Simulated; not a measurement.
**Which is lower?**

The two ends of one reaction step of C2H3ClF2, closed shell (PBE0-D4/def2-TZVP).

A:

```json
{"atom": "Cl1", "x (Å)": "-1.2902", "y (Å)": "-2.4261", "z (Å)": "0.9180"}
{"atom": "C2", "x (Å)": "-0.0579", "y (Å)": "0.6322", "z (Å)": "-0.7701"}
{"atom": "F3", "x (Å)": "0.3198", "y (Å)": "0.0129", "z (Å)": "-1.8862"}
{"atom": "H4", "x (Å)": "-1.0171", "y (Å)": "1.1322", "z (Å)": "-0.8288"}
{"atom": "C5", "x (Å)": "0.7237", "y (Å)": "0.6189", "z (Å)": "0.2976"}
{"atom": "F6", "x (Å)": "0.3504", "y (Å)": "1.2457", "z (Å)": "1.4111"}
{"atom": "H7", "x (Å)": "1.6900", "y (Å)": "0.1322", "z (Å)": "0.3509"}
{"atom": "H8", "x (Å)": "-0.7186", "y (Å)": "-1.3481", "z (Å)": "0.5076"}
```

B:

```xyz
8
angstrom
Cl -1.7693 -1.0985 -0.0546
C -0.4403 -0.0542 -0.5714
F 0.2046 -0.6257 -1.6238
H -0.8854 0.8879 -0.8951
C 0.5681 0.1449 0.5367
F -0.0032 0.8530 1.5604
H 1.4129 0.7152 0.1381
H 0.9126 -0.8226 0.9097
```

Computed with an electronic-structure code (basis: def2-TZVPP); correlated methods freeze the cores. B3LYP uses VWN-RPA correlation.

**Question.** Which structure is lower at CCSD(T), and by how much? (An estimate is asked for; the value comes from the calculation.)

**Answer.** By the calculation: B, by 0.911 eV (electronic energy, against the other). By their contacts, A is a complex of C₂H₂F₂ (FC=CF) + HCl and B is C₂H₃ClF₂ (FCC(F)Cl).

All methods give the same order:

| method | E(B) − E(A) (eV) |
| --- | --- |
| SPW92 | -1.091 |
| PBE-D4 | -0.880 |
| BLYP-D4 | -0.717 |
| r2SCAN-D4 | -0.966 |
| B97M-V | -0.899 |
| PBE0-D4 | -1.008 |
| B3LYP-D4 | -0.835 |
| r2SCAN0-D4 | -1.052 |
| BHLYP-D4 | -0.979 |
| CAM-B3LYP-D4 | -0.928 |
| wB97X-V | -1.057 |
| wB97M-V | -0.963 |
| B2PLYP | -0.882 |
| PBE-QIDH | -1.089 |
| RPA on PBE | -0.916 |
| HF | -0.919 |
| MP2 | -0.996 |
| CCSD | -0.926 |
| CCSD(T) | -0.911 |

T1 diagnostic: at most 0.012.

For scale, one of the runs: CCSD(T)/def2-TZVPP, 208 basis functions (an equivalent command: `dft run in.yaml --threads 4`). The run took 72 s on 4 CPU threads (shared host), with 3 GiB of host memory at its peak.
